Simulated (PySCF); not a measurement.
**Na2 (SMILES [Na][Na]): values from several kinds of calculation**

```
quantity                        value                     level  conditions
--------------------------  ---------  ------------------------  ----------
dipole moment                  0.00 D   B3LYP/def2-TZVPD, PySCF         [1]
dipole moment                  0.00 D   B3LYP/def2-TZVPD, PySCF         [2]
dipole moment                  0.00 D     PBE/def2-TZVPD, PySCF         [1]
dipole moment                  0.00 D  r2SCAN/def2-TZVPD, PySCF         [1]
dipole moment                  0.00 D   ωB97X/def2-TZVPD, PySCF         [2]
highest occupied level       -3.56 eV   B3LYP/def2-TZVPD, PySCF         [2]
highest occupied level       -3.55 eV   B3LYP/def2-TZVPD, PySCF         [1]
highest occupied level       -3.14 eV     PBE/def2-TZVPD, PySCF         [1]
highest occupied level       -3.11 eV  r2SCAN/def2-TZVPD, PySCF         [1]
highest occupied level       -5.00 eV   ωB97X/def2-TZVPD, PySCF         [2]
mean static polarisability  227 bohr³   B3LYP/def2-TZVPD, PySCF         [2]
mean static polarisability  229 bohr³   B3LYP/def2-TZVPD, PySCF         [1]
mean static polarisability  240 bohr³     PBE/def2-TZVPD, PySCF         [1]
mean static polarisability  265 bohr³  r2SCAN/def2-TZVPD, PySCF         [1]
mean static polarisability  261 bohr³   ωB97X/def2-TZVPD, PySCF         [2]
orbital gap                   2.02 eV   B3LYP/def2-TZVPD, PySCF         [1]
orbital gap                   2.05 eV   B3LYP/def2-TZVPD, PySCF         [2]
orbital gap                   1.33 eV     PBE/def2-TZVPD, PySCF         [1]
orbital gap                   1.50 eV  r2SCAN/def2-TZVPD, PySCF         [1]
orbital gap                   4.84 eV   ωB97X/def2-TZVPD, PySCF         [2]
```

[1] gas phase, geometry PBE-D3(BJ)/def2-TZVPD. [2] gas phase, geometry B3LYP-D3(BJ)/def2-TZVPD.

Levels differ between rows, so values are not all on one footing.
